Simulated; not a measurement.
A nudged elastic band was laid between two geometries of C₃H₄F₂O (10 atoms, charge 0, multiplicity 1).

Method: RKS revPBE-D4/6-31G.

| Quantity | Value |
| --- | --- |
| movable images | 5 |
| climbing image | yes |
| spring | 5.0 eV/Å² |
| optimiser | quadratic models (default) |
| start path | through a guess of the saddle point |
| force threshold | 0.05 eV/Å |
| iteration limit | 60 |
| end points | relaxed |

First end point:

```xyz
10
Properties=species:S:1:pos:R:3
F -1.174 -1.489 1.186
C -0.243 -0.372 1.209
C 0.422 -0.296 -0.142
O 1.151 1.031 -0.412
C -0.031 0.651 -1.182
F 0.200 0.316 -2.535
H -0.803 0.551 1.429
H 0.492 -0.557 2.009
H 0.980 -1.178 -0.469
H -0.910 1.293 -1.092
```

Last end point:

```xyz
10
Properties=species:S:1:pos:R:3
F -0.718 -1.616 1.976
C -0.609 -0.407 1.180
C -0.256 -0.662 -0.216
O 1.574 0.249 -0.779
C 0.146 0.559 -0.960
F -0.253 0.544 -2.335
H -1.617 0.077 1.167
H 0.076 0.280 1.720
H 1.721 -0.666 -1.156
H 0.018 1.590 -0.595
```

Q: Which bonds break or form, and what moves?

A: Bonds broken: C3–O4, C3–H9. Bonds formed: O4–H9.

Q: What energy profile does the band end with?

A: The forces met the threshold. The highest image is number 5 of 0 to 6, 64.6 kcal/mol above the first end and 5.1 kcal/mol above the last; the last end lies 59.5 kcal/mol above the first. The profile has 2 maxima (images 1, 5) with wells between them (image 3): this band takes more than one step, which may be the mechanism or a detour left from its start path. Neighbouring images differ by up to 2.7 eV, so the band resolves the path poorly. A vibrational analysis at the climbing image gives one clearly imaginary mode, 1197i cm⁻¹: a first-order saddle point. The orbitals stay closed-shell, which can raise the energy where a bond breaks towards radicals; this wasn't checked here. Limits of this set-up: no polarisation functions.

```json
{"image": "0", "path coordinate (Å)": "0.00", "energy (kcal/mol)": "0.0", "C3–O4 (Å)": "1.54", "C3–H9 (Å)": "1.09", "O4–H9 (Å)": "2.22"}
{"image": "1", "path coordinate (Å)": "1.15", "energy (kcal/mol)": "1.2", "C3–O4 (Å)": "1.54", "C3–H9 (Å)": "1.09", "O4–H9 (Å)": "2.22"}
{"image": "2", "path coordinate (Å)": "2.31", "energy (kcal/mol)": "0.9", "C3–O4 (Å)": "1.54", "C3–H9 (Å)": "1.09", "O4–H9 (Å)": "2.22"}
{"image": "3", "path coordinate (Å)": "3.46", "energy (kcal/mol)": "0.4", "C3–O4 (Å)": "1.54", "C3–H9 (Å)": "1.09", "O4–H9 (Å)": "2.20"}
{"image": "4", "path coordinate (Å)": "4.62", "energy (kcal/mol)": "3.4", "C3–O4 (Å)": "1.57", "C3–H9 (Å)": "1.09", "O4–H9 (Å)": "2.11"}
{"image": "5", "path coordinate (Å)": "5.77", "energy (kcal/mol)": "64.6", "C3–O4 (Å)": "1.94", "C3–H9 (Å)": "1.51", "O4–H9 (Å)": "1.15"}
{"image": "6", "path coordinate (Å)": "6.57", "energy (kcal/mol)": "59.5", "C3–O4 (Å)": "2.12", "C3–H9 (Å)": "2.19", "O4–H9 (Å)": "1.00"}
```

Q: What is the geometry of the highest image?

A: 
```xyz
10
Properties=species:S:1:pos:R:3:forces:R:3
F -0.438 -1.624 1.906 0.00 0.00 0.00
C -0.551 -0.402 1.140 0.00 0.00 0.00
C -0.145 -0.591 -0.269 0.00 0.00 0.00
O 1.552 0.217 -0.753 0.00 0.00 0.00
C 0.168 0.652 -1.035 0.00 0.00 0.00
F -0.178 0.643 -2.410 0.00 0.00 0.00
H -1.623 -0.103 1.131 0.00 0.00 0.00
H 0.018 0.384 1.676 0.00 0.00 0.00
H 1.257 -0.893 -0.743 0.00 0.00 0.00
H 0.023 1.665 -0.640 0.00 0.00 0.00
```

Run time: 6.7 min on 1 thread of Arm Neoverse V1, on a shared host, peak memory 0.12 GiB.
